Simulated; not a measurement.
Input file:

```yaml
crystal:
  periodic: [false, false, false]
  atoms:
    - {symbol: P, position_ang: [0.000000, 0.000000, 0.000000]}
    - {symbol: H, position_ang: [0.000000, 0.000000, 1.428200]}
basis:
  gaussian: {orbitals: cc-pVTZ}
magnetization: {spin_polarized: false, initial_magnetization: 2}
correlation: {method: fic_mrcisd_q, electrons: outside_noble_gas, active_space: {window: {electrons: 6, orbitals: 5}, shells: [{species: H, l: s, shell: 1}, {species: P, l: s, shell: 3}, {species: P, l: p, shell: 3}]}}
```

```sh
$ dft run in.yaml --threads 1 --pin off --events-out ev --progress --plain --max-ram 2816MiB --backend cpu
```

Output:

```
505 factors; integrals over basis functions are off by at most 2.4e-7 eV
mean field evaluation 1: about -9286.6903 eV, gradient 6.1e0 eV
mean field evaluation 2: about -9286.6910 eV, gradient 6.1e0 eV
mean field evaluation 4: about -9286.9860 eV, gradient 5.7e-1 eV
mean field evaluation 8: about -9286.9880 eV, gradient 3.1e-4 eV
mean field -9286.98798464 eV, -341.2905134891 hartree, gradient 2.2e-6 eV, S^2 2.000000; 0 other end points of the search recorded, 0 dependent functions left out
reference -9286.98798464 eV, -341.2905134891 hartree; 9, 7 occupied and 39, 41 virtual orbitals, 505 factors
state -9287.54277948 eV, -341.3109018232 hartree
contracted CI cycle   1: correlation 0.00000000 eV, 0.0000000000 hartree, residual 1.42e1 eV
contracted CI cycle   2: correlation -3.01396219 eV, -0.1107610676 hartree, residual 2.70e0 eV
contracted CI cycle   3: correlation -3.12121453 eV, -0.1147025185 hartree, residual 6.04e-1 eV
contracted CI cycle   4: correlation -3.12607702 eV, -0.1148812116 hartree, residual 1.45e-1 eV
contracted CI cycle   5: correlation -3.12633007 eV, -0.1148905109 hartree, residual 3.60e-2 eV
contracted CI cycle   6: correlation -3.12634648 eV, -0.1148911140 hartree, residual 9.04e-3 eV
contracted CI cycle   7: correlation -3.12634751 eV, -0.1148911519 hartree, residual 2.06e-3 eV
contracted CI cycle   8: correlation -3.12634757 eV, -0.1148911539 hartree, residual 4.83e-4 eV
state -9287.54277948 eV, -341.3109018232 hartree; corrected -9290.86983979 eV, -341.4331690346 hartree
Total energy: -9290.86983979 eV, -341.4331690346 hartree
Checks for a lower state left out: starts, orbital_swaps
```

For the same geometry and basis full CI lies 6.3 meV lower.

Ran on 1 thread of AMD EPYC 7R13, shared host: 0.73 s wall, 0.16 GiB peak host memory.
